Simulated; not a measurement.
## BP, triplet in cc-pVTZ: errors against UCCSDT(Q)

Geometry: that of the BP, singlet, kept fixed.

```tsv
atom	x (Å)	y (Å)	z (Å)
B	0.0000	0.0000	0.0000
P	0.0000	0.0000	1.6539
```

Basis cc-pVTZ. Only valence electrons are correlated (noble-gas cores frozen), which leaves 8 electrons in 58 orbitals. R marks a restricted (for open shells ROHF) determinant, U an unrestricted one. Active spaces: valence = (8e, 8o) chosen from the atoms' valence shells.

Full CI isn't at hand for all of this; UCCSDT(Q) serves as the reference, and is uncertain by about the last step of the cluster series. The frozen core follows each run's orbitals, which can shift R against U totals by a few meV.

Unrestricted rows (U) aren't spin-pure: their determinants' ⟨S²⟩ exceeds S(S+1) by up to 0.12, so they mix in states of higher spin. For open shells CISD is restricted-active-space CI with the open shells as a complete middle space.

```
UHF ⟨S²⟩                          : 2.123
T1 diagnostic (RCCSD)             : 0.0319
largest doubles amplitude (RCCSD) : 0.092
T1 diagnostic (UCCSD)             : 0.0460
```

```csv
level,E − E(UCCSDT(Q)) (kcal/mol),share of correlation (%),wall time
RHF,139.89,0.00,–
UHF,136.20,2.64,–
RMP2,25.32,81.90,–
UMP2,27.98,80.00,–
CISD,17.40,87.56,3.6 s
RCCSD,9.64,93.11,–
UCCSD,9.61,93.13,–
RCCSD(T),1.63,98.84,7.5 s
UCCSD(T),1.80,98.71,13 s
BCCD(T),1.66,98.82,4.3 s
RCCSDT,0.62,99.55,–
UCCSDT,0.60,99.57,–
RCCSDT(Q),0.08,99.94,12 s (H100)
CASSCF (valence space),95.04,32.06,–
NEVPT2 (valence space),21.06,84.95,5.5 s
MRCISD (valence space),7.47,94.66,–
MRCISD+Q (valence space),0.95,99.32,13 s (H100)
```

The correlation energy at UCCSDT(Q), counted from RHF, is -6.066 eV. That run took 12 s on 2 threads of AMD EPYC 7R13 with a shared H100 80 GB, shared host.

Times hold each run's SCF and search for its determinant on a shared host, so for small cases they say little of a method's own cost; rows without a card ran on 1 thread of AMD EPYC 7R13.

Natural occupations of CASSCF (valence space) about the gap: 1.986 1.950 1.929 1.003 0.988 0.077 0.042 0.024; effectively unpaired electrons, Σ n²(2−n)², 2.06.
